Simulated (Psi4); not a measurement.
# CH4BN− (SMILES [H]/N=C/[BH2-]): levels of theory compared

We compute a comparison of 3 runs (UHF-D3(BJ)/6-31+G**, UMP2.5/6-31G**, UCCSD(T)/def2-SVP) of CH4BN−. 

Program for the calculation: Psi4 1.11.

3 further runs of the same task are left out: 2 that didn't finish, 1 set aside as unsound or not needed.

### Step 1. The system as given

The species is CH4BN− (7 atoms), meant as a doublet with charge -1. SMILES: `[H]/N=C/[BH2-]`. The coordinates come from a GFN2-xTB relaxation.

Bond lengths: B1–C2 1.492 Å, C2–N3 1.338 Å, B1–H4 1.195 Å, B1–H5 1.208 Å, C2–H6 1.124 Å, N3–H7 1.032 Å. Angles: B1–C2–N3 126.5°, B1–C2–H6 116.6°, N3–C2–H6 116.9°, C2–B1–H4 123.7°, C2–B1–H5 119.3°, C2–N3–H7 111.7°, H4–B1–H5 117.0°.

### Step 2. Energy and one-electron properties at UHF-D3(BJ)/6-31+G(d,p) (density fitting, Cartesian functions, C-PCM benzene) (run 1)

run.py reads:

```python
import psi4

psi4.set_memory('1600 MB')
psi4.set_num_threads(1)
psi4.core.set_output_file('ch4bn.out', False)

m = psi4.geometry("""
-1 2
B     -1.66938406     0.64203445    -1.13789859
C      0.57098075     0.06570578     0.47541730
N      1.71846025    -2.17528264     0.71367397
H     -2.71090661    -0.89093028    -2.42982875
H     -2.51048226     2.76391343    -1.16724603
H      1.37386869     1.67905946     1.59931301
H      3.22746325    -2.08450020     1.94658798
units bohr
symmetry c1
""")

psi4.set_options({
    'basis': '6-31+G**',
    'reference': 'uhf',
    'scf_type': 'disk_df',
    'guess': 'sap',
    'maxiter': 60,
    'pcm': True,
})
psi4.pcm_helper("""
  Units = Angstrom
  Medium {
    SolverType = CPCM
    Solvent = Benzene
  }
  Cavity {
    Type = GePol
    RadiiSet = UFF
    Scaling = False
    Area = 0.3
    Mode = Implicit
  }
""")

e, wfn = psi4.energy('hf-d3bj2b', molecule=m, return_wfn=True)
psi4.oeprop(wfn, 'DIPOLE', 'MULLIKEN_CHARGES', 'WIBERG_LOWDIN_INDICES', title='HF-D3BJ2B')
print('E =', round(e, 9))
```

Started as:

```bash
$ python run.py
```

ch4bn.out:

```text
[...]
  Running in c1 symmetry.
[...]
  Nuclear repulsion =   56.828101009841745
[...]
  Multiplicity = 2
[...]
  Nalpha       = 12
  Nbeta        = 11
[...]
    Number of basis functions: 77
[...]
   @DF-UHF iter   1:  -118.05846583642861   -1.18058e+02   1.88413e-02 ADIIS/DIIS
[...]
   @DF-UHF iter  14:  -119.37148218207726   -9.08299e-08   7.59001e-07 DIIS
[...]
   @S^2 Observed:                8.434610868E-01
[...]
    Orbital Energies [Eh]
    ---------------------
    Alpha Occupied:
       1A    -15.463770     2A    -11.130774     3A     -7.433505
       4A     -1.081142     5A     -0.737258     6A     -0.549232
       7A     -0.545194     8A     -0.402974     9A     -0.395469
      10A     -0.347685    11A     -0.307018    12A     -0.145942
    Alpha Virtual:
      13A      0.119592    14A      0.148222    15A      0.152533
      16A      0.155623    17A      0.178050    18A      0.208132
      19A      0.221555    20A      0.285786    21A      0.299006
      22A      0.304432    23A      0.325931    24A      0.347304
      25A      0.389833    26A      0.449179    27A      0.465506
[...]
  @DF-UHF Final Energy:  -119.37148218207726
   => Energetics <=
    Nuclear Repulsion Energy =             56.8281010098417454
    One-Electron Energy =                -278.0665689976392514
    Two-Electron Energy =                 101.9551617213617476
    PCM Polarization Energy =              -0.0567854728690576
    Total Energy =                       -119.3714821820772585
  UHF NO Occupations:
  HONO-2 :   10  A 1.9983485
[...]
 Multipole Moments:
 ------------------------------------------------------------------------------------
     Multipole            Electronic (a.u.)      Nuclear  (a.u.)        Total (a.u.)
 ------------------------------------------------------------------------------------
 L = 1.  Multiply by 2.5417464519 to convert [e a0] to [Debye]
 Dipole X            :          1.0996241            0.1032190            1.2028432
 Dipole Y            :         -1.0161941            1.1681636            0.1519695
 Dipole Z            :          0.5697288            0.4354101            1.0051389
 Magnitude           :                                                    1.5748748
[...]
  Mulliken Charges: (a.u.)
   Center  Symbol    Alpha    Beta     Spin     Total
       1     B     2.92240  2.10207  0.82034 -0.02447
       2     C     3.04310  3.32822 -0.28512 -0.37131
       3     N     4.10269  3.45591  0.64678 -0.55859
       4     H     0.54330  0.61346 -0.07016 -0.15676
       5     H     0.54792  0.62543 -0.07751 -0.17334
       6     H     0.47847  0.45970  0.01876  0.06183
       7     H     0.36212  0.41522 -0.05310  0.22266
   Total alpha = 12.00000, Total beta = 11.00000, Total charge = -1.00000
  Wiberg Bond Indices using Orthogonal Lowdin Orbitals:
[...]
```

On the terminal:

```text
E = -119.371482182
```

It took 3.9 s on 1 thread of AMD EPYC 9R45 (Zen 5), shared host; peak memory 0.23 GiB.

Atomic charges (e):

| atom | Mulliken |
| --- | --- |
| B1 | -0.024 |
| C2 | -0.371 |
| N3 | -0.559 |
| H4 | -0.157 |
| H5 | -0.173 |
| H6 | +0.062 |
| H7 | +0.223 |

### Step 3. A single-point energy at UMP2.5/6-31G(d,p) (density fitting, density fitting for correlation, Cartesian functions) (run 2)

ch4bn.json reads:

```json
{
  "schema_name": "qcschema_input",
  "schema_version": 1,
  "molecule": {
    "schema_name": "qcschema_molecule",
    "schema_version": 2,
    "symbols": ["B", "C", "N", "H", "H", "H", "H"],
    "geometry": [-1.66938406, 0.64203445, -1.13789859, 0.57098075, 0.06570578, 0.4754173, 1.71846025, -2.17528264, 0.71367397, -2.71090661, -0.89093028, -2.42982875, -2.51048226, 2.76391343, -1.16724603, 1.37386869, 1.67905946, 1.59931301, 3.22746325, -2.0845002, 1.94658798],
    "molecular_charge": -1,
    "molecular_multiplicity": 2
  },
  "driver": "energy",
  "model": {
    "method": "mp2.5",
    "basis": "6-31G**"
  },
  "keywords": {
    "reference": "uhf",
    "scf_type": "df",
    "mp_type": "df"
  }
}
```

Started as:

```bash
$ psi4 --qcschema ch4bn.json -n 1 --memory 1600MB
```

stdout:

```text
[...]
  Running in c1 symmetry.
[...]
  Nuclear repulsion =   56.828101009841745
[...]
  Multiplicity = 2
[...]
  Nalpha       = 12
  Nbeta        = 11
[...]
    Number of basis functions: 65
[...]
   @DF-UHF iter   1:  -119.13695440925422   -9.78299e-01   6.77206e-03 DIIS/ADIIS
[...]
   @DF-UHF iter  17:  -119.26282719021046   -1.62004e-12   8.03689e-09 DIIS
[...]
   @S^2 Observed:                8.507764953E-01
[...]
    Orbital Energies [Eh]
    ---------------------
    Alpha Occupied:
       1A    -15.331857     2A    -11.000827     3A     -7.301254
       4A     -0.953456     5A     -0.610928     6A     -0.424014
       7A     -0.419110     8A     -0.274750     9A     -0.270842
      10A     -0.221576    11A     -0.180819    12A     -0.025205
    Alpha Virtual:
      13A      0.426534    14A      0.428582    15A      0.509631
      16A      0.545810    17A      0.583349    18A      0.585968
      19A      0.783476    20A      0.850062    21A      0.862979
      22A      0.879076    23A      0.998697    24A      1.076792
      25A      1.091997    26A      1.181803    27A      1.213329
[...]
  @DF-UHF Final Energy:  -119.26282719021046
   => Energetics <=
    Nuclear Repulsion Energy =             56.8281010098417454
    One-Electron Energy =                -278.4443099362617318
    Two-Electron Energy =                 102.3533817362095135
    Total Energy =                       -119.2628271902104586
  UHF NO Occupations:
  HONO-2 :   10  A 1.9980662
  HONO-1 :   11  A 1.9531445
[...]
 Multipole Moments:
 ------------------------------------------------------------------------------------
     Multipole            Electronic (a.u.)      Nuclear  (a.u.)        Total (a.u.)
 ------------------------------------------------------------------------------------
 L = 1.  Multiply by 2.5417464519 to convert [e a0] to [Debye]
 Dipole X            :          0.9847525            0.1032190            1.0879715
 Dipole Y            :         -1.1559055            1.1681636            0.0122581
 Dipole Z            :          0.4360135            0.4354101            0.8714236
 Magnitude           :                                                    1.3939911
[...]
	DF-SCS-MP2 Total Energy (a.u.)     :  -119.65882313712171
	DF-SOS-MP2 Total Energy (a.u.)     :  -119.65802694219342
	DF-SCS(N)-MP2 Total Energy (a.u.)  :  -119.42754299869870
[...]
	DF-MP2 Total Energy (a.u.)         :  -119.66041552697826
[...]
	DF-MP3 Total Energy (a.u.)         :  -119.68890561824330
[...]
```

The result, in JSON:

```text
{
 "driver": "energy",
 "model": {
  "method": "mp2.5",
  "basis": "6-31G**"
 },
 "success": true,
 "return_result": -119.67466057261078,
 "properties": {
  "calcinfo_nbasis": 65,
  "calcinfo_nmo": 65,
  "calcinfo_nalpha": 12,
  "calcinfo_nbeta": 11,
  "calcinfo_natom": 7,
  "nuclear_repulsion_energy": 56.828101009841745,
  "return_energy": -119.67466057261078,
  "scf_one_electron_energy": -278.44430993626173,
  "scf_two_electron_energy": 102.35338173620951,
  "scf_dipole_moment": [1.0879714768146866, 0.012258116918269613, 0.8714235875538929],
  "scf_total_energy": -119.26282719021046,
  "scf_iterations": 17,
  "mp2_same_spin_correlation_energy": -0.09358852755013433,
  "mp2_opposite_spin_correlation_energy": -0.3039998092176628,
  "mp2_singles_energy": 0.0,
  "mp2_doubles_energy": -0.3975883367677966,
  "mp2_correlation_energy": -0.3975883367677966,
  "mp2_total_energy": -119.66041552697826
 }
}
```

Wall time 1.8 s (1 thread of AMD EPYC 9R45 (Zen 5), shared host); peak memory 0.22 GiB.

### Step 4. A single-point energy at UCCSD(T)/def2-SVP (run 3)

ch4bn.py reads:

```python
import psi4

psi4.set_memory(1600000000)
psi4.set_num_threads(1)
psi4.core.set_output_file('ch4bn.out', False)

mol = psi4.geometry("""
-1 2
B     -0.883400     0.339750    -0.602150
C      0.302150     0.034770     0.251580
N      0.909370    -1.151110     0.377660
H     -1.434550    -0.471460    -1.285810
H     -1.328490     1.462600    -0.617680
H      0.727020     0.888520     0.846320
H      1.707900    -1.103070     1.030090
symmetry c1
no_reorient
no_com
""")

options = {'reference': 'uhf', 'puream': True, 'e_convergence': 1e-09, 'd_convergence': 1e-08, 'scf_type': 'pk', 'num_frozen_docc': 3, 'maxiter': 200}
psi4.set_options(options)

e_tot = psi4.energy('ccsd(t)/def2-SVP', molecule=mol)
print(f'ccsd(t)/def2-SVP energy: {e_tot:.10f} Eh')
```

Started as:

```bash
$ python ch4bn.py
```

ch4bn.out:

```text
[...]
  Running in c1 symmetry.
[...]
  Nuclear repulsion =   56.828101031965019
[...]
  Multiplicity = 2
[...]
  Nalpha       = 12
  Nbeta        = 11
[...]
    Number of basis functions: 62
[...]
   @UHF iter   1:  -119.04224332972211   -9.16772e-01   7.08345e-03 DIIS/ADIIS
[...]
   @UHF iter  17:  -119.17559601151429   -2.04636e-12   6.22143e-09 DIIS
[...]
   @S^2 Observed:                8.620632145E-01
[...]
    Orbital Energies [Eh]
    ---------------------
    Alpha Occupied:
       1A    -15.336482     2A    -11.008881     3A     -7.319506
       4A     -0.950439     5A     -0.608963     6A     -0.430576
       7A     -0.426195     8A     -0.285283     9A     -0.283669
      10A     -0.227862    11A     -0.190286    12A     -0.032226
    Alpha Virtual:
      13A      0.364741    14A      0.402827    15A      0.425958
      16A      0.462666    17A      0.487905    18A      0.526698
      19A      0.568865    20A      0.648884    21A      0.721944
      22A      0.736706    23A      0.912298    24A      0.967108
      25A      1.014411    26A      1.025779    27A      1.098678
[...]
  @UHF Final Energy:  -119.17559601151429
   => Energetics <=
    Nuclear Repulsion Energy =             56.8281010319650193
    One-Electron Energy =                -278.1050923704245292
    Two-Electron Energy =                 102.1013953269452230
    Total Energy =                       -119.1755960115142869
  UHF NO Occupations:
  HONO-2 :   10  A 1.9981176
  HONO-1 :   11  A 1.9472876
[...]
 Multipole Moments:
 ------------------------------------------------------------------------------------
     Multipole            Electronic (a.u.)      Nuclear  (a.u.)        Total (a.u.)
 ------------------------------------------------------------------------------------
 L = 1.  Multiply by 2.5417464519 to convert [e a0] to [Debye]
 Dipole X            :         -5.5758290            6.4881290            0.9123000
 Dipole Y            :         10.5927102          -10.1550292            0.4376811
 Dipole Z            :         -1.2476864            2.1075549            0.8598685
 Magnitude           :                                                    1.3278666
[...]
      * MP2 total energy                      = -119.556206224672977
[...]
      * CCSD total energy                     = -119.597675497031076
[...]
      * CCSD(T) total energy                     = -119.611426146905956
```

Standard output:

```text
ccsd(t)/def2-SVP energy: -119.6114261469 Eh
```

Wall time 14 s (1 thread of AMD EPYC 9R45 (Zen 5), shared host); peak memory 0.31 GiB.

### Step 5. The series

| run | level | task | radii | energy (Eh) | HOMO energy (eV) | LUMO energy (eV) | ⟨S²⟩ | wall time |
| --- | --- | --- | --- | --- | --- | --- | --- | --- |
| 1 | UHF-D3(BJ)/6-31+G** (density fitting, Cartesian functions, C-PCM benzene) | properties | UFF | -119.371482 | -3.97 | 3.25 | 0.843 | 3.9 s |
| 2 | UMP2.5/6-31G** (density fitting, density fitting for correlation, Cartesian functions) | energy | – | -119.674661 | -0.69 | 9.59 | 0.851 | 1.8 s |
| 3 | UCCSD(T)/def2-SVP | energy | – | -119.611426 | -0.88 | 9.03 | 0.862 | 14 s |

### Step 6. Results

| quantity | value |
| --- | --- |
| run 3: total energy | -119.61143 Eh |
| run 3: HOMO energy (Hartree–Fock orbitals) (highest over α and β) | -0.88 eV |
| run 3: LUMO energy (Hartree–Fock orbitals) (lowest over α and β) | 9.03 eV |
| run 3: correlation energy (3 core orbitals frozen) | -435.8 mEh |
| run 3: (T) correction | -13.75 mEh |
| run 3: ⟨S²⟩ of the reference determinant | 0.862 |
| run 3: T1 diagnostic | 0.036 |

Spin contamination of the reference: run 3 ⟨S²⟩ = 0.86, run 2 ⟨S²⟩ = 0.85. All runs together took 20 s, the longest 14 s.
